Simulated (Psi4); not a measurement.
**C3H5Cl (2-chloropropene): HSE06/def2-SVP**

What is the vertical ionisation energy of C3H5Cl (2-chloropropene) at HSE06/def2-SVP? 

The calculation is run with Psi4 1.11.

1 further run of the same task is left out (set aside as unsound or not needed). Runs told in other sessions of the task aren't counted.

**1. The structure to begin with**

C3H5Cl: 9 atoms, total charge 0, spin state singlet. SMILES: `C=C(C)Cl`. The coordinates come from a PBE0-D4/def2-TZVP relaxation.

Bond lengths: C1–C2 1.323 Å, C2–C3 1.486 Å, C2–Cl4 1.739 Å, C1–H5 1.081 Å, C1–H6 1.083 Å, C3–H7 1.093 Å, C3–H8 1.093 Å, C3–H9 1.091 Å. Some angles: C1–C2–C3 126.4°, C1–C2–Cl4 119.8°, C3–C2–Cl4 113.8°, C2–C1–H5 122.1°, C2–C1–H6 119.5°, C2–C3–H7 110.6°, C2–C3–H8 110.6°, C2–C3–H9 110.3°, H5–C1–H6 118.4°, H7–C3–H8 107.3°.

**2. Energy and forces at HSE06/def2-SVP**

Input file calc.inp:

```
memory 2200 mb

molecule mol {
  C     -0.231310     1.302260    -0.474160
  C     -0.190530    -0.019610    -0.427330
  C      0.323140    -0.847030     0.695450
  Cl    -0.777200    -0.951810    -1.773520
  H     -0.621600     1.834610    -1.330690
  H      0.135450     1.878140     0.367040
  H     -0.459760    -1.507750     1.076110
  H      1.148070    -1.480680     0.360190
  H      0.673750    -0.208140     1.506920
  symmetry c1
}

set basis def2-SVP
set puream true
set e_convergence 1e-09
set d_convergence 1e-08
set scf_type pk
set dft_radial_points 99
set dft_spherical_points 590

E = gradient('hse06')
print_variables()
```

Run with:

```
$ psi4 calc.inp calc.out -n 1
```

calc.out:

```text
[...]
  Running in c1 symmetry.
[...]
  Nuclear repulsion =  149.772381424033114
[...]
  Multiplicity = 1
[...]
  Nalpha       = 20
  Nbeta        = 20
[...]
    Number of basis functions: 85
[...]
   @RKS iter   1:  -576.68802835015799   -3.79209e-02   8.86432e-03 DIIS/ADIIS
[...]
   @RKS iter  11:  -577.00870133844660    2.36469e-11   7.37100e-09 DIIS
[...]
    Orbital Energies [Eh]
    ---------------------
    Doubly Occupied:
       1A   -101.663374     2A    -10.281043     3A    -10.230098
       4A    -10.220853     5A     -9.509117     6A     -7.248325
       7A     -7.238974     8A     -7.238439     9A     -0.883501
      10A     -0.764905    11A     -0.705090    12A     -0.542025
      13A     -0.476592    14A     -0.453698    15A     -0.434755
      16A     -0.389014    17A     -0.371162    18A     -0.341038
      19A     -0.301290    20A     -0.249488
[...]
  @RKS Final Energy:  -577.00870133844660
   => Energetics <=
    Nuclear Repulsion Energy =            149.7723814240331137
    One-Electron Energy =               -1089.0608449044534609
    Two-Electron Energy =                 397.7777944501176535
    DFT Exchange-Correlation Energy =     -35.4980323081439835
    Empirical Dispersion Energy =           0.0000000000000000
    VV10 Nonlocal Energy =                  0.0000000000000000
    Total Energy =                       -577.0087013384465990
[...]
 Multipole Moments:
 ------------------------------------------------------------------------------------
     Multipole            Electronic (a.u.)      Nuclear  (a.u.)        Total (a.u.)
 ------------------------------------------------------------------------------------
 L = 1.  Multiply by 2.5417464519 to convert [e a0] to [Debye]
 Dipole X            :         -2.6643679            2.8962868            0.2319189
 Dipole Y            :         -2.5620119            2.7217043            0.1596923
 Dipole Z            :         -6.0559643            6.5806737            0.5247094
 Magnitude           :                                                    0.5954897
[...]
  -Total Gradient:
     Atom            X                  Y                   Z
    ------   -----------------  -----------------  -----------------
       1       -0.000112537555    -0.005723901461    -0.000461287467
       2       -0.000271156021     0.007835599568    -0.000368621180
       3        0.000888116227    -0.002082635464     0.001947934793
       4        0.001331424550     0.002501265525     0.003079649120
       5        0.002497255282    -0.003130760119     0.005499957812
       6       -0.002142541870    -0.003601536969    -0.004931102803
       7        0.003917894362     0.003550013856    -0.001996816608
       8       -0.004198831612     0.003429147740     0.001610858165
       9       -0.001910542868    -0.002778988506    -0.004382685579
[...]
```

It took 31 s on 1 thread of Intel Xeon 6975P-C (Granite Rapids), shared host; peak memory 1.4 GiB.

**3. The doublet cation: a single-point energy at UHSE06/def2-SVP**

Input file c3h5cl.xyz:

```xyz
9
C3H5Cl
C     -0.231310     1.302260    -0.474160
C     -0.190530    -0.019610    -0.427330
C      0.323140    -0.847030     0.695450
Cl    -0.777200    -0.951810    -1.773520
H     -0.621600     1.834610    -1.330690
H      0.135450     1.878140     0.367040
H     -0.459760    -1.507750     1.076110
H      1.148070    -1.480680     0.360190
H      0.673750    -0.208140     1.506920
```

Input file calc.py:

```python
import psi4

psi4.set_memory(2200000000)
psi4.set_num_threads(1)
psi4.set_output_file('c3h5cl.out', False)

with open('c3h5cl.xyz') as f:
    atoms = ''.join(f.readlines()[2:])
geom = psi4.geometry('1 2\n' + atoms + 'symmetry c1')

psi4.set_options({
    'basis': 'def2-SVP',
    'reference': 'uks',
    'puream': True,
    'e_convergence': 1e-09,
    'd_convergence': 1e-08,
    'scf_type': 'pk',
    'dft_radial_points': 99,
    'dft_spherical_points': 590,
    'maxiter': 100,
})

e_tot, wfn = psi4.energy("hse06", molecule=geom, return_wfn=True)
psi4.oeprop(wfn, "WIBERG_LOWDIN_INDICES", "MULLIKEN_CHARGES", "DIPOLE")
print(f'total energy {e_tot:.8f} hartree = {e_tot * 27.211386:.5f} eV')
for k, v in sorted(psi4.core.scalar_variables().items()):
    print(f'{k:45s} {v:18.10f}')
```

Run with:

```
$ python calc.py
```

c3h5cl.out, shortened:

```text
[...]
  Running in c1 symmetry.
[...]
  Nuclear repulsion =  149.772381424033114
[...]
  Multiplicity = 2
[...]
  Nalpha       = 20
  Nbeta        = 19
[...]
    Number of basis functions: 85
[...]
   @UKS iter   1:  -576.30061381404028    3.49494e-01   8.87600e-03 ADIIS/DIIS
[...]
   @UKS iter  14:  -576.66081639061088   -2.36469e-11   4.70435e-09 DIIS
[...]
   @S^2 Observed:                7.551386103E-01
[...]
  @UKS Final Energy:  -576.66081639061088
   => Energetics <=
    Nuclear Repulsion Energy =            149.7723814240331137
    One-Electron Energy =               -1078.7509333021621387
    Two-Electron Energy =                 387.5438041704654211
    DFT Exchange-Correlation Energy =     -35.2260686829472931
    Empirical Dispersion Energy =           0.0000000000000000
    VV10 Nonlocal Energy =                  0.0000000000000000
    Total Energy =                       -576.6608163906107620
  UHF NO Occupations:
  HONO-2 :   18  A 1.9995083
  HONO-1 :   19  A 1.9982361
[...]
 Multipole Moments:
 ------------------------------------------------------------------------------------
     Multipole            Electronic (a.u.)      Nuclear  (a.u.)        Total (a.u.)
 ------------------------------------------------------------------------------------
 L = 1.  Multiply by 2.5417464519 to convert [e a0] to [Debye]
 Dipole X            :         -2.5165404            2.8962868            0.3797464
 Dipole Y            :         -1.7386510            2.7217043            0.9830533
 Dipole Z            :         -5.6972869            6.5806737            0.8833868
 Magnitude           :                                                    1.3751266
[...]
  Mulliken Charges: (a.u.)
   Center  Symbol    Alpha    Beta     Spin     Total
       1     C     3.20939  2.59939  0.61000  0.19122
       2     C     3.14639  3.01128  0.13511 -0.15766
       3     C     2.98027  2.99003 -0.00976  0.02969
       4    CL     8.52993  8.25535  0.27458  0.21471
       5     H     0.40797  0.43654 -0.02858  0.15549
       6     H     0.40896  0.43745 -0.02849  0.15359
       7     H     0.43599  0.41216  0.02382  0.15185
       8     H     0.43597  0.41205  0.02391  0.15198
       9     H     0.44514  0.44573 -0.00059  0.10913
   Total alpha = 20.00000, Total beta = 19.00000, Total charge =  1.00000
[...]
```

Standard output:

```text
total energy -576.66081639 hartree = -15691.74007 eV
CURRENT ENERGY                                   -576.6608163906
CURRENT REFERENCE ENERGY                         -576.6608163906
DD SOLVATION ENERGY                                 0.0000000000
DFT FUNCTIONAL TOTAL ENERGY                      -576.6608163906
DFT TOTAL ENERGY                                 -576.6608163906
DFT VV10 ENERGY                                     0.0000000000
DFT XC ENERGY                                     -35.2260686829
GRID ELECTRONS ALPHA                               20.0000003297
GRID ELECTRONS BETA                                19.0000003112
GRID ELECTRONS TOTAL                               39.0000006410
NUCLEAR REPULSION ENERGY                          149.7723814240
ONE-ELECTRON ENERGY                             -1078.7509333022
PCM POLARIZATION ENERGY                             0.0000000000
PE ENERGY                                           0.0000000000
SCF ITERATION ENERGY                             -576.6608163906
SCF ITERATIONS                                     14.0000000000
SCF TOTAL ENERGY                                 -576.6608163906
TWO-ELECTRON ENERGY                               387.5438041705
XC GRID RADIAL POINTS                              99.0000000000
XC GRID SPHERICAL POINTS                          590.0000000000
XC GRID TOTAL POINTS                           492477.0000000000
```

It took 38 s on 1 thread of Intel Xeon 6975P-C (Granite Rapids), shared host; peak memory 1.4 GiB.

**4. Summary of results**

At HSE06/def2-SVP:

```
                                          quantity          value
                      singlet C3H5Cl: total energy  -577.00870 Eh
                     singlet C3H5Cl: dipole moment         1.51 D
                       singlet C3H5Cl: HOMO energy       -6.79 eV
                       singlet C3H5Cl: LUMO energy       -0.12 eV
                     singlet C3H5Cl: HOMO–LUMO gap        6.67 eV
          singlet C3H5Cl: largest force on an atom     0.404 eV/Å
                      doublet cation: total energy  -576.66082 Eh
doublet cation: HOMO energy (highest over α and β)      -14.69 eV
 doublet cation: LUMO energy (lowest over α and β)      -12.11 eV
                              doublet cation: ⟨S²⟩          0.755
vertical ionisation energy (to the doublet cation)       9.466 eV
```

The vertical ionisation energy comes to 9.47 eV (913 kJ/mol). The largest force (singlet C3H5Cl) is 0.40 eV/Å: the shape isn't a stationary point for this species at this level. The negative HOMO energy of the first species, 6.79 eV, lies 2.68 eV below that difference. Mulliken charges (doublet cation) run from -0.16 on C2 to +0.21 on Cl4.
